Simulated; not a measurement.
Two isomers of C3H9NO: A = `CC(N)CO`, B = `CCNCO`.

Gas-phase electronic energies from the program, PBE0-D4/def2-TZVP geometries. CCSD(T)/CBS is the MP2 limit (def2-TZVPP, def2-QZVPP) plus CCSD(T) − MP2 in def2-TZVPP, frozen cores. Functionals use def2-TZVPP. One conformer a species, not always the lowest.

(1) Which is lower in electronic energy at CCSD(T)/CBS, and by how much? (Estimate.)

(2) Give E(B) − E(A) in kJ/mol with CCSD(T)/def2-TZVPP, PBE0-D4, MP2/def2-TZVPP, CCSD(T)/def2-SVP, CCSD/def2-TZVPP, B2PLYP, BLYP-D4. (An estimate is asked.)

(3) Does the order hold for the free energy at 298.15 K (harmonic terms from PBE0-D4)? (Estimate.)

Largest T1 diagnostic: 0.010.

Answers

(1) Computed: A, by 28.5 kJ/mol.

(2) Computed: CCSD(T)/def2-TZVPP 28.1, PBE0-D4 25.3, MP2/def2-TZVPP 30.6, CCSD(T)/def2-SVP 27.5, CCSD/def2-TZVPP 26.9, B2PLYP 23.7, BLYP-D4 21.9. None reverses the order clearly.

(3) Computed: Yes: G(B) − G(A) = +25.7 kJ/mol, for one conformer each.

In def2-TZVPP, CCSD(T) changes the Hartree–Fock value by +11.1 kJ/mol (the triples alone add +1.2 kJ/mol) and MP2 changes it by +13.6 kJ/mol. Leaving LDA and LC-ωPBE aside and taking each functional with its dispersion term where it has one, the values, not all of them listed here, spread over 5.8 kJ/mol, from BLYP-D4 to ωB97M-V. LDA lies +7.1 kJ/mol from PBE without D4.

Wall-clock times of runs on species here (14 atoms): BLYP-D4/def2-TZVPP single point (2 runs), 2.2 to 2.4 s each; CCSD(T)/def2-SVP single point (2 runs), 8 to 9.5 s each; PBE0-D4/def2-TZVP relaxation (2 runs), 22 to 33 s each; CCSD(T)/def2-TZVPP single point (2 runs), 4.4 to 5.1 min each. They ran on 4 threads of Arm Neoverse V2. The hosts were shared, so the times are rough. The program was a development build.
